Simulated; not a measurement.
We consider bcc Fe, described by LC-ωPBE (plane waves, PAW).

Input:

Input:
```yaml
crystal:
  lattice:
    - [-1.4262860788, 1.4262860788, 1.4262860788]
    - [1.4262860788, -1.4262860788, 1.4262860788]
    - [1.4262860788, 1.4262860788, -1.4262860788]
  atoms:
    - { symbol: Fe, position: [0.0, 0.0, 0.0], spin: 2.5 }
basis:
  ecutwfc: 460
  ecutrho_ratio: 4
  xc_grid: 2
kpoints:
  mp_grid: { grid: [16, 16, 16] }
hamiltonian:
  xc: lc_wpbe
  dispersion: none
  pseudopotentials: { kind: paw }
scf:
  occupations: { method: fermi_dirac, width: 0.05 }
  convergence: { dr2_threshold: 0.0000000001 }
output:
  forces: false
  stress: true
  eigenvalues: true
magnetization:
  spin_polarized: true
```

Output (set-up and result lines):

```
WARN output.stress: scf.exx.energy_threshold = 1e-6 eV is looser than the 1e-8 eV advised for a stress under a hybrid functional (1e-8 eV for each atom of the …
Crystal: 1 atoms, lattice volume = 11.606 Å³
Basis set: ecut = 460 eV, 249 PW (Γ), exchange–correlation on 36×36×36 points (8 copies of the dense FFT grid, shifted against one another)
Bands: 14, of which v1, the nominal top of the filled ones, is band 8 counted from 1 (7 counted from 0)
Symmetry: 48 space group operations
Space group: Im-3m (ITA 229), of the structure as read, at distance tolerance 2.3e-5 Å
k-points: 145 of 4096
Initial density: superposition of atomic densities (chi_scale 0.1, normalization cell)
SCF 1 converged in 14 iterations: F = -4480.485147 eV  dr2 = 7.13e-12
Crystal: 1 atoms, lattice volume = 11.606 Å³
Initial density: handed on by an earlier stage of this run
Functional: x = pbe(κ = 0.804, μ = 0.2195149727645171) + 1 (exact − pbe) at long range (ω = 0.7558904498503081 Å⁻¹), c = pbe(β = 0.06672455060314922)
SCF 2 converged in 8 iterations: F = -4479.357481 eV  dr2 = 7.33e-13
  ...
hybrid outer 10: dexx = +2.008e-3 eV, tail = 5.21e-3 eV, magnetization grown 1.0026 times (not accepted), Δε = 9.06e-1 eV (about 1.79e0 eV left of the loop's levels)
Crystal: 1 atoms, lattice volume = 11.606 Å³
SCF 12 converged in 6 iterations: F = -4479.849895 eV  dr2 = 4.31e-12
hybrid outer 11: dexx = +3.779e-3 eV, tail = inf eV, first dr2_mag = 1.68e-4 eV (risen), magnetization grown 1.0034 times (not accepted), Δε = 9.40e-1 eV (about 4.46e0 eV left of the loop's levels)
Crystal: 1 atoms, lattice volume = 11.606 Å³
SCF 13 converged in 6 iterations: F = -4479.855600 eV  dr2 = 6.73e-13
hybrid outer 12: dexx = +2.540e-3 eV, tail = inf eV, magnetization grown 1.0025 times (not accepted), Δε = 7.21e-1 eV (about 3.30e1 eV left of the loop's levels)
Crystal: 1 atoms, lattice volume = 11.606 Å³
SCF 14 converged in 6 iterations: F = -4479.860657 eV  dr2 = 1.27e-12
hybrid outer 13: dexx = +4.483e-3 eV, tail = inf eV, first dr2_mag = 2.06e-4 eV (risen), magnetization grown 1.0037 times (not accepted), Δε = 6.68e-1 eV (about 1.33e2 eV left of the loop's levels)
Crystal: 1 atoms, lattice volume = 11.606 Å³
SCF 15 converged in 5 iterations: F = -4479.865676 eV  dr2 = 7.34e-12
Crystal: 1 atoms, lattice volume = 11.606 Å³
Crystal: 1 atoms, lattice volume = 11.606 Å³
SCF 17 converged in 5 iterations: F = -4479.864038 eV  dr2 = 3.10e-11
Crystal: 1 atoms, lattice volume = 11.606 Å³
SCF 18 converged in 4 iterations: F = -4479.866527 eV  dr2 = 1.52e-11
Crystal: 1 atoms, lattice volume = 11.606 Å³
Crystal: 1 atoms, lattice volume = 11.606 Å³
SCF 20 converged in 11 iterations: F = -4479.866532 eV  dr2 = 3.63e-11
Magnetization: 2.5562 μB (9.2781 up, 6.7219 down)
Free energy (F): -4479.866532 eV
Internal energy: -4479.866297 eV  (E = F + TS)
E sigma→0 (E₀):  -4479.866414 eV
Fermi energy:    17.355462 eV
--- Stress (GPa, compression-positive) ---
       -5.392448       0.000000       0.000000
       -0.000000      -5.392448       0.000000
       -0.000000       0.000000      -5.392448
  P = ⅓ Tr σ = -5.3924 GPa (-53.924 kbar)
```

The cell is one volume of an energy–volume scan, off the minimum.

The PAW data were made under PBE. LC-ωPBE keeps full exact exchange at long range, where a metal screens it, so it is used here outside its usual domain of molecules.

Note: the run warned that the count of filled bands differs between k points.

Computing time: about 17 core-minutes (a rough figure).

The program is a first-principles code.
